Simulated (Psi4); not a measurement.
**[BH4]− (borohydride): B2PLYP/cc-pVTZ (density fitting for correlation)**

What is the energy change on altering one bond length of [BH4]− (borohydride) at B2PLYP/cc-pVTZ (density fitting for correlation)? Input form: an ASE script.

The calculation is run with Psi4 1.11.

3 further runs of the same task are left out: 1 that didn't finish, 2 set aside as unsound or not needed.

### Step 1. Starting point

[BH4]− has 5 atoms, charge -1, and is taken as a singlet. SMILES: `[BH4-]`. The shape is that of a GFN2-xTB optimisation.

Bond lengths: B1–H2 1.228 Å, B1–H3 1.229 Å, B1–H4 1.229 Å, B1–H5 1.229 Å. Angles: H2–B1–H3 109.5°, H2–B1–H4 109.5°, H2–B1–H5 109.5°, H3–B1–H4 109.5°, H3–B1–H5 109.4°, H4–B1–H5 109.5°.

### Step 2. The energy at B2PLYP/cc-pVTZ (density fitting for correlation)

Input file bh4.xyz:

```xyz
5
BH4
B      0.000100     0.000170    -0.000110
H      0.683660     0.997010     0.217690
H      0.726340    -0.988490    -0.067070
H     -0.600410     0.139700    -1.063360
H     -0.809690    -0.148380     0.912850
```

Input file run_ase.py:

```python
import numpy as np
from ase.calculators.psi4 import Psi4
from ase.io import read

a = read('bh4.xyz')
calc = Psi4(atoms=a, method='b2plyp', basis='cc-pVTZ', memory='1600MB', num_threads=1, charge=-1, multiplicity=1, label='bh4', reference='rks')
calc.psi4.set_options({'puream': True, 'e_convergence': 1e-09, 'd_convergence': 1e-08, 'scf_type': 'pk', 'dft_radial_points': 99, 'dft_spherical_points': 590, 'num_frozen_docc': 1})
a.calc = calc

print(f'energy: {a.get_potential_energy():.6f} eV')
```

Started as:

```console
$ python run_ase.py
```

bh4.dat:

```text
[...]
  Running in c1 symmetry.
[...]
  Nuclear repulsion =   10.195336356447260
[...]
  Multiplicity = 1
[...]
  Nalpha       = 5
  Nbeta        = 5
[...]
    Number of basis functions: 86
[...]
   @RKS iter   1:   -26.99012662894081   -4.47334e-01   5.83590e-03 ADIIS/DIIS
[...]
   @RKS iter   8:   -27.16888724476109   -1.95044e-12   8.21443e-10 DIIS
[...]
    Orbital Energies [Eh]
    ---------------------
    Doubly Occupied:
       1A     -6.785705     2A     -0.335121     3A     -0.112709
       4A     -0.112629     5A     -0.112463
[...]
  @RKS Final Energy:   -27.16888724476109
   => Energetics <=
    Nuclear Repulsion Energy =             10.1953363564472603
    One-Electron Energy =                 -57.8349206685805655
    Two-Electron Energy =                  23.2171043698917678
    DFT Exchange-Correlation Energy =      -2.7464073025195472
    Empirical Dispersion Energy =           0.0000000000000000
    VV10 Nonlocal Energy =                  0.0000000000000000
    Total Energy =                        -27.1688872447610876
[...]
 Multipole Moments:
 ------------------------------------------------------------------------------------
     Multipole            Electronic (a.u.)      Nuclear  (a.u.)        Total (a.u.)
 ------------------------------------------------------------------------------------
 L = 1.  Multiply by 2.5417464519 to convert [e a0] to [Debye]
 Dipole X            :          0.0014399           -0.0003751            0.0010648
 Dipole Y            :          0.0011463           -0.0006301            0.0005162
 Dipole Z            :         -0.0006098            0.0004126           -0.0001973
 Magnitude           :                                                    0.0011997
[...]
```

Standard output:

```text
energy: -740.784520 eV
```

Run time: 11 s. Hardware: 1 thread of Intel Xeon Platinum 8259CL at 2.50GHz (Skylake/Cascade Lake), shared host; peak memory 1.1 GiB.

### Step 3. The distorted shape at the same level

Input file bh4.xyz:

```xyz
5
BH4
B     -0.871371     1.186538     0.080240
H     -0.187811     2.183378     0.298040
H      0.726340    -0.988490    -0.067070
H     -1.471881     1.326068    -0.983010
H     -1.681161     1.037988     0.993200
```

Input file bh4_ase.py:

```python
import numpy as np
from ase.calculators.psi4 import Psi4
from ase.io import read

atoms = read('bh4.xyz')
calc = Psi4(atoms=atoms, method='b2plyp', basis='cc-pVTZ', memory='1600MB', num_threads=1, charge=-1, multiplicity=1, label='psi4-calc')
calc.psi4.set_options({'puream': True, 'e_convergence': 1e-09, 'd_convergence': 1e-08, 'scf_type': 'pk', 'dft_radial_points': 99, 'dft_spherical_points': 590, 'num_frozen_docc': 1})
atoms.calc = calc

print(f'energy: {atoms.get_potential_energy():.6f} eV')
```

Started as:

```console
$ python bh4_ase.py
```

psi4-calc.dat:

```text
[...]
  Running in c1 symmetry.
[...]
  Nuclear repulsion =    8.707415879725795
[...]
  Multiplicity = 1
[...]
  Nalpha       = 5
  Nbeta        = 5
[...]
    Number of basis functions: 86
[...]
   @RKS iter   1:   -26.82662009838747   -4.81634e-01   5.91740e-03 ADIIS/DIIS
[...]
   @RKS iter   9:   -27.06168856020975   -2.61835e-12   4.60955e-09 DIIS
[...]
    Orbital Energies [Eh]
    ---------------------
    Doubly Occupied:
       1A     -6.921449     2A     -0.385267     3A     -0.189049
       4A     -0.188991     5A     -0.027606
[...]
  @RKS Final Energy:   -27.06168856020975
   => Energetics <=
    Nuclear Repulsion Energy =              8.7074158797257954
    One-Electron Energy =                 -54.1866579599986835
    Two-Electron Energy =                  21.0918897869892383
    DFT Exchange-Correlation Energy =      -2.6743362669260984
    Empirical Dispersion Energy =           0.0000000000000000
    VV10 Nonlocal Energy =                  0.0000000000000000
    Total Energy =                        -27.0616885602097490
[...]
 Multipole Moments:
 ------------------------------------------------------------------------------------
     Multipole            Electronic (a.u.)      Nuclear  (a.u.)        Total (a.u.)
 ------------------------------------------------------------------------------------
 L = 1.  Multiply by 2.5417464519 to convert [e a0] to [Debye]
 Dipole X            :         -2.1553192            0.6533181           -1.5020011
 Dipole Y            :          2.9364607           -0.8905285            2.0459323
 Dipole Z            :          0.1983036           -0.0598582            0.1384453
 Magnitude           :                                                    2.5418523
[...]
```

On the terminal:

```text
energy: -737.811774 eV
```

It took 10 s on 1 thread of Intel Xeon Platinum 8259CL at 2.50GHz (Skylake/Cascade Lake), shared host; peak memory 0.98 GiB.

### Step 4. Summary of results

At B2PLYP/cc-pVTZ (density fitting for correlation), 1 core orbital frozen:

| quantity | value |
| --- | --- |
| first shape: total energy | -27.22333 Eh |
| first shape: HOMO energy (SCF part's orbitals) | -3.06 eV |
| first shape: LUMO energy (SCF part's orbitals) | 9.14 eV |
| first shape: HOMO–LUMO gap (to an unbound level, set by the basis) | 12.20 eV |
| distorted shape: total energy | -27.11408 Eh |
| distorted shape: HOMO energy (SCF part's orbitals) | -0.75 eV |
| distorted shape: LUMO energy (SCF part's orbitals) | 5.28 eV |
| distorted shape: HOMO–LUMO gap (to an unbound level, set by the basis) | 6.03 eV |
| energy change with the B1–H3 bond stretched from 1.229 to 2.703 Å | 2.973 eV |

In words: With the B1–H3 bond stretched from 1.229 to 2.703 Å the energy rises by 2.97 eV (69 kcal/mol). The first shape isn't relaxed at this level, so the change isn't measured from a minimum.
